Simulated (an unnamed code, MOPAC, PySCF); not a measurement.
Complex: C2H2 (SMILES C#C) (first 4 atoms) with C2H2 (SMILES C#C); geometry from B3LYP-D3(BJ)/def2-TZVP, rigid monomers moved along the line of their centres of mass till C2···H7 is 2.47 Å.
(charge 0, multiplicity 1):
```csv
atom,x (Å),y (Å),z (Å)
C,0.7375,-0.1307,-0.6673
C,-0.4347,0.0978,-0.7500
H,1.7786,-0.3337,-0.5954
H,-1.4755,0.3007,-0.8253
C,-0.0903,0.0091,2.7406
C,-0.1753,0.0176,3.9351
H,-0.0149,0.0013,1.6781
H,-0.2506,0.0249,4.9949
```

Counterpoise-corrected where a basis set is named; no monomer relaxation. Rows marked so take none.

Cores are frozen in the correlated methods. Rows in 3-21G, 6-31G* carry no dispersion term and start afresh at each structure (6-31G* with six Cartesian d functions). The state reached by AM1 isn't checked.

Run with the unnamed code (Gaussian basis) for Hartree–Fock, density functionals and correlated methods; MOPAC for AM1 (differences of heats of formation); PySCF for 3-21G rows, 6-31G* rows, the dispersion terms. Values without a source in brackets are computed.

```json
[
 {"level": "AM1", "interaction energy (kcal/mol)": "-0.35"},
 {"level": "HF/3-21G (no counterpoise)", "interaction energy (kcal/mol)": "-0.74"},
 {"level": "HF/6-31G* (no counterpoise)", "interaction energy (kcal/mol)": "0.02"},
 {"level": "PBE/def2-TZVPPD", "interaction energy (kcal/mol)": "-0.68"},
 {"level": "PBE-D4/def2-TZVPPD", "interaction energy (kcal/mol)": "-1.42"},
 {"level": "r2SCAN-D4/def2-TZVPPD", "interaction energy (kcal/mol)": "___"},
 {"level": "PBE0-D4/def2-TZVPPD", "interaction energy (kcal/mol)": "-1.39"},
 {"level": "wB97X-V/def2-TZVPPD", "interaction energy (kcal/mol)": "___"},
 {"level": "MP2/aug-cc-pVDZ", "interaction energy (kcal/mol)": "-0.67"}
]
```

### Question
Fill in the missing entries.

### Answer

- r2SCAN-D4/def2-TZVPPD, interaction energy (kcal/mol): -1.03
- wB97X-V/def2-TZVPPD, interaction energy (kcal/mol): -0.99

The unnamed code is a first-principles code.
